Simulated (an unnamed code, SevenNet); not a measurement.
Elastic constant C12 (GPa) of 27 elemental metals, computed with the machine-learned potential SevenNet-l3i5 (trained on PBE and PBE+U data) and with r²SCAN (plane waves, PAW; the unnamed code). The set holds measured phases with no doubt noted on the run or the magnetic state but for the caveats below. 4 more of the class have both values but aren't in it, for one of these reasons: built or high-temperature cells, doubts on the run or the magnetic state, unlike cells, values of zero, layered or molecular crystals. Solids without a value at one level (not run, failed, or a magnetic order lost), or held back for tests, aren't counted.

All rows, in order of the shift (worked out from unrounded values):

| solid | SevenNet-l3i5 | r²SCAN | shift (%) |
|---|---|---|---|
| hcp Be | 125 | 18.6 | -85 |
| bcc Ba | 16.3 | 6.39 | -61 |
| hcp Zn | 73.8 | 45.0 | -39 |
| double-hcp La | 23.0 | 16.5 | -28 |
| hcp Os | 328 | 237 | -28 |
| hcp Ru | 263 | 198 | -25 |
| body-centred tetragonal In | 38.7 | 29.2 | -25 |
| hcp Ti | 111 | 89.1 | -19.5 |
| fcc Ir | 300 | 249 | -17.0 |
| fcc Rh | 229 | 199 | -13.0 |
| hcp Mg | 29.3 | 26.0 | -11.4 |
| hcp Zr | 71.4 | 65.1 | -8.8 |
| hcp Tc | 265 | 242 | -8.8 |
| hcp Re | 313 | 292 | -6.5 |
| hcp Cd | 43.7 | 41.3 | -5.6 |
| fcc Cu | 141 | 143 | +1.2 |
| hcp Y | 27.7 | 29.1 | +5.3 |
| fcc Pt | 224 | 242 | +8.5 |
| fcc Pb | 37.3 | 40.9 | +9.8 |
| fcc Au | 131 | 144 | +10.0 |
| fcc Ag | 84.2 | 92.7 | +10.1 |
| fcc Pd | 147 | 170 | +16.0 |
| fcc Al | 62.1 | 73.3 | +18.0 |
| hcp Tl | 25.4 | 30.0 | +18.1 |
| fcc Ca | 12.7 | 15.5 | +22 |
| hcp Sc | 33.6 | 42.9 | +27 |
| fcc Sr | 7.96 | 10.2 | +28 |

The shift from SevenNet-l3i5 to r²SCAN has a median of -6.5 %, and eight in ten lie between -32 % and +19.7 %; r²SCAN is the larger in 12 of 27. Each level is at its own cell, so the shift holds the change of volume and shape too. For In the shape matters: SevenNet-l3i5 relaxes it to a cell clearly more stretched along c than r²SCAN's, so its row compares two rather different tetragonal cells.

The unnamed code's runs of these crystals have no spin polarisation. A magnetic state wasn't tried for fcc Pd, hcp Sc, fcc Pt, hcp Ti, hcp Y, fcc Rh with meta-GGA or hybrid levels, which favour moments.

Spin–orbit coupling is left out, also for the solids with elements from indium on (body-centred tetragonal In, fcc Pt, hcp Os, bcc Ba, double-hcp La, hcp Tl, fcc Ir, hcp Re, fcc Pb, fcc Au); its size isn't shown.

Each level is taken at its own relaxed cell. The unnamed code's density-functional and Hartree–Fock values are scalar-relativistic unless marked +SOC, with PAW data made under PBE.
